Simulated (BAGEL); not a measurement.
# SiH3O (SMILES O[SiH2]) at FCI/STO-3G (density fitting with qzvpp-jkfit)

Aim: the energy change on altering one bond length of SiH3O at FCI/STO-3G (density fitting with qzvpp-jkfit), from 2 runs. 

The calculation is run with BAGEL 1.2.2.

3 further runs of the same task are left out: 2 that didn't finish, 1 set aside as unsound or not needed. Runs told in other sessions of the task aren't counted.

## 1. The molecule

The species is SiH3O (5 atoms), meant as a doublet with charge 0. SMILES: `O[SiH2]`. Geometry: relaxed at GFN2-xTB. This is one conformer, not always the lowest.

Bond lengths: O1–Si2 1.639 Å, O1–H3 0.952 Å, Si2–H4 1.458 Å, Si2–H5 1.448 Å. Angles: O1–Si2–H4 110.9°, O1–Si2–H5 101.7°, Si2–O1–H3 122.7°, H4–Si2–H5 117.6°.

## 2. A single-point energy at FCI/STO-3G (density fitting with qzvpp-jkfit)

Input file calc.json:

```json
{ "bagel": [

{
  "title": "molecule",
  "basis": "sto-3g",
  "df_basis": "qzvpp-jkfit",
  "angstrom": true,
  "geometry": [
    { "atom": "O", "xyz": [    0.557310,   -0.433760,    0.798460 ] },
    { "atom": "Si", "xyz": [    0.001930,    0.341950,   -0.533940 ] },
    { "atom": "H", "xyz": [    0.725690,   -1.370660,    0.814800 ] },
    { "atom": "H", "xyz": [   -1.244820,   -0.253580,   -1.000760 ] },
    { "atom": "H", "xyz": [   -0.040110,    1.716040,   -0.078560 ] }
  ]
},
{ "title": "hf", "charge": 1 },
{ "title": "fci", "nstate": 1, "charge": 0, "ncore": 6, "nspin": 1 }

]}
```

Launch:

```
$ BAGEL_NUM_THREADS=1 BAGEL calc.json > calc.out
```

Standard output:

```text
* using 1 threads per process

  ===============================================================
  ===============================================================

  *** Geometry ***

  { "atom" : "O", "xyz" : [      1.053163,     -0.819688,      1.508871 ] },
  { "atom" : "Si", "xyz" : [      0.003647,      0.646192,     -1.009000 ] },
  { "atom" : "H", "xyz" : [      1.371355,     -2.590172,      1.539749 ] },
  { "atom" : "H", "xyz" : [     -2.352369,     -0.479197,     -1.891162 ] },
  { "atom" : "H", "xyz" : [     -0.075797,      3.242846,     -0.148457 ] },

  Number of auxiliary basis functions:      259

  Since a DF basis is specified, we compute 2- and 3-index integrals:
    o Being stored without compression. Storage requirement is 0.001 GB

  Number of basis functions:       17
  Number of electrons      :       25

    * METHOD: MOLECULE                             0.04

  *** RHF ***

  === Nuclear Repulsion ===
    58.0136674886

      * DIIS with orbital gradients will be used.

  === RHF iteration (sto-3g) ===
      0       -360.86928523          0.02539658           0.00
      1       -360.91975921          0.01491616           0.00
      2       -360.93605122          0.00157680           0.00
      3       -360.93647361          0.00055650           0.00
      4       -360.93654858          0.00019659           0.00
      5       -360.93656003          0.00004111           0.00
      6       -360.93656054          0.00001258           0.00
      7       -360.93656060          0.00000425           0.00
      8       -360.93656060          0.00000117           0.00
      9       -360.93656061          0.00000052           0.00
     10       -360.93656061          0.00000023           0.00
     11       -360.93656061          0.00000004           0.00
     12       -360.93656061          0.00000002           0.00
     13       -360.93656061          0.00000001           0.00
    * SCF iteration converged.

    * Permanent dipole moment:
           (    0.022118,     0.186931,     1.207618) a.u.

    * METHOD: HF                                   0.07

  ---------------------------
        FCI calculation
  ---------------------------

  Performs exactly the same way as Knowles & Handy 1984 CPL

  o alpha-beta strings
      length:           792
  o size of the space
      determinant space:  152460
      spin-adapted space: 76230

  o single displacement lists (alpha)
      length:         11550
  o single displacement lists (beta)
      length:         16632

     guess   0:   closed 111111.....          open ......1....

  === FCI iteration ===

      0  0      -361.10224471     1.08e-03      0.19
      1  0      -361.19770185     4.98e-04      0.19
      2  0      -361.21201998     2.29e-04      0.19
      3  0      -361.21465476     1.05e-04      0.19
      4  0      -361.21512210     4.59e-05      0.19
      5  0      -361.21521275     2.15e-05      0.19
      6  0      -361.21523147     1.02e-05      0.19
      7  0      -361.21523574     4.49e-06      0.19
      8  0      -361.21523656     2.15e-06      0.19
      9  0      -361.21523675     1.09e-06      0.19
     10  0      -361.21523680     5.73e-07      0.19
     11  0      -361.21523681     2.91e-07      0.19
     12  0      -361.21523682     1.44e-07      0.19
     13  0      -361.21523682     6.94e-08      0.19
     14  0      -361.21523682     3.52e-08      0.19
     15  0      -361.21523682     1.56e-08      0.19
     16  0      -361.21523682     7.35e-09      0.19
     17  0      -361.21523682     3.37e-09      0.19
     18  0      -361.21523682     1.57e-09      0.19
     19  0      -361.21523682     7.20e-10      0.20
    ** throwing out 1 trial vectors **
     20  0      -361.21523682     3.34e-10      0.19
    ** throwing out 1 trial vectors **
     21  0      -361.21523682     1.61e-10      0.20
    ** throwing out 1 trial vectors **
     22  0 *    -361.21523682     7.41e-11      0.19

     * ci vector, state   0, <S^2> = 0.7500
       222222a....     0.9578715910
       2a22222....    -0.0601939835
       22a2222....     0.0536152000

    * METHOD: FCI                                  4.48

  ===============================================================
```

It took 4.8 s on 1 thread of Arm Neoverse V1, shared host; peak memory 0.25 GiB.

## 3. The distorted shape at the same level

Input file calc.json:

```json
{ "bagel" : [

{
  "title" : "molecule",
  "basis" : "sto-3g",
  "df_basis" : "qzvpp-jkfit",
  "angstrom" : true,
  "geometry" : [
    { "atom" : "O", "xyz" : [    0.607757,   -2.082646,    0.252011 ] },
    { "atom" : "Si", "xyz" : [    0.052377,   -1.306936,   -1.080389 ] },
    { "atom" : "H", "xyz" : [    0.776137,   -3.019546,    0.268351 ] },
    { "atom" : "H", "xyz" : [   -1.194373,   -1.902466,   -1.547209 ] },
    { "atom" : "H", "xyz" : [   -0.040110,    1.716040,   -0.078560 ] }
  ]
},
{
  "title" : "hf",
  "charge" : 1
},
{
  "title" : "fci",
  "nstate" : 1,
  "ncore" : 6,
  "nspin" : 1
}

]}
```

Launch:

```
$ BAGEL_NUM_THREADS=1 BAGEL calc.json > calc.out
```

Standard output:

```text
* using 1 threads per process

  ===============================================================
  ===============================================================

  *** Geometry ***

  { "atom" : "O", "xyz" : [      1.148494,     -3.935631,      0.476232 ] },
  { "atom" : "Si", "xyz" : [      0.098978,     -2.469751,     -2.041639 ] },
  { "atom" : "H", "xyz" : [      1.466686,     -5.706115,      0.507110 ] },
  { "atom" : "H", "xyz" : [     -2.257038,     -3.595140,     -2.923801 ] },
  { "atom" : "H", "xyz" : [     -0.075797,      3.242846,     -0.148457 ] },

  Number of auxiliary basis functions:      259

  Since a DF basis is specified, we compute 2- and 3-index integrals:
    o Being stored without compression. Storage requirement is 0.001 GB

  Number of basis functions:       17
  Number of electrons      :       25

    * METHOD: MOLECULE                             0.04

  *** RHF ***

  === Nuclear Repulsion ===
    54.4188130698

      * DIIS with orbital gradients will be used.

  === RHF iteration (sto-3g) ===
      0       -360.32029948          0.03932229           0.00
      1       -360.53030058          0.02334651           0.00
      2       -360.65312593          0.00538101           0.00
      3       -360.65881766          0.00165279           0.00
      4       -360.65926004          0.00061295           0.00
      5       -360.65934638          0.00026452           0.00
      6       -360.65936469          0.00006925           0.00
      7       -360.65936646          0.00000893           0.00
      8       -360.65936648          0.00000365           0.00
      9       -360.65936648          0.00000091           0.00
     10       -360.65936648          0.00000038           0.00
     11       -360.65936648          0.00000014           0.00
     12       -360.65936648          0.00000008           0.00
     13       -360.65936648          0.00000002           0.00
     14       -360.65936648          0.00000000           0.00
    * SCF iteration converged.

    * Permanent dipole moment:
           (    0.249088,    -1.512397,     0.534018) a.u.

    * METHOD: HF                                   0.07

  ---------------------------
        FCI calculation
  ---------------------------

  Performs exactly the same way as Knowles & Handy 1984 CPL

  o alpha-beta strings
      length:           792
  o size of the space
      determinant space:  152460
      spin-adapted space: 76230

  o single displacement lists (alpha)
      length:         11550
  o single displacement lists (beta)
      length:         16632

     guess   0:   closed 111111.....          open ......1....

  === FCI iteration ===

      0  0      -360.89549492     1.10e-03      0.20
      1  0      -361.03781351     7.06e-04      0.19
      2  0      -361.07690811     3.71e-04      0.19
      3  0      -361.08539660     1.78e-04      0.19
      4  0      -361.08713605     9.06e-05      0.19
      5  0      -361.08759762     4.65e-05      0.19
      6  0      -361.08774650     2.99e-05      0.19
      7  0      -361.08781094     2.14e-05      0.19
      8  0      -361.08784529     1.67e-05      0.19
      9  0      -361.08786809     1.37e-05      0.19
     10  0      -361.08788171     9.81e-06      0.19
     11  0      -361.08788811     6.26e-06      0.19
     12  0      -361.08789021     3.40e-06      0.19
     13  0      -361.08789078     1.57e-06      0.19
     14  0      -361.08789090     7.38e-07      0.19
     15  0      -361.08789093     3.66e-07      0.19
     16  0      -361.08789093     1.93e-07      0.19
     17  0      -361.08789093     1.00e-07      0.19
     18  0      -361.08789094     5.18e-08      0.19
     19  0      -361.08789094     2.53e-08      0.19
    ** throwing out 1 trial vectors **
     20  0      -361.08789094     1.23e-08      0.19
    ** throwing out 1 trial vectors **
     21  0      -361.08789094     6.02e-09      0.19
    ** throwing out 1 trial vectors **
     22  0      -361.08789094     3.04e-09      0.19
    ** throwing out 1 trial vectors **
     23  0      -361.08789094     1.53e-09      0.19
    ** throwing out 1 trial vectors **
     24  0      -361.08789094     8.04e-10      0.19
    ** throwing out 1 trial vectors **
     25  0      -361.08789094     4.47e-10      0.19
    ** throwing out 1 trial vectors **
     26  0      -361.08789094     2.55e-10      0.19
    ** throwing out 1 trial vectors **
     27  0      -361.08789094     1.33e-10      0.19
    ** throwing out 1 trial vectors **
     28  0 *    -361.08789094     6.30e-11      0.18

     * ci vector, state   0, <S^2> = 0.7500
       222222a....    -0.8097731220
       22222a2....     0.4989437854
       22222.a2...    -0.0825757225
       22222baa...     0.0657119992
       22222a.2...    -0.0647727242
       22222.a..2.    -0.0513745176
       22222aba...     0.0510631443

    * METHOD: FCI                                  5.59

  ===============================================================
```

Wall time 6 s (1 thread of Arm Neoverse V1, shared host); peak memory 0.25 GiB.

## 4. Summary of results

Level: FCI/STO-3G (density fitting with qzvpp-jkfit), 6 core orbitals frozen.

| quantity | value |
| --- | --- |
| first shape: total energy | -361.21524 Eh |
| distorted shape: total energy | -361.08789 Eh |
| energy change with the Si2–H5 bond stretched from 1.448 to 3.186 Å | 3.465 eV |

**Reading.** With the Si2–H5 bond stretched from 1.448 to 3.186 Å the energy rises by 3.47 eV (80 kcal/mol). The first shape isn't relaxed at this level, so the change isn't measured from a minimum. The minimal basis adds a large error of its own.
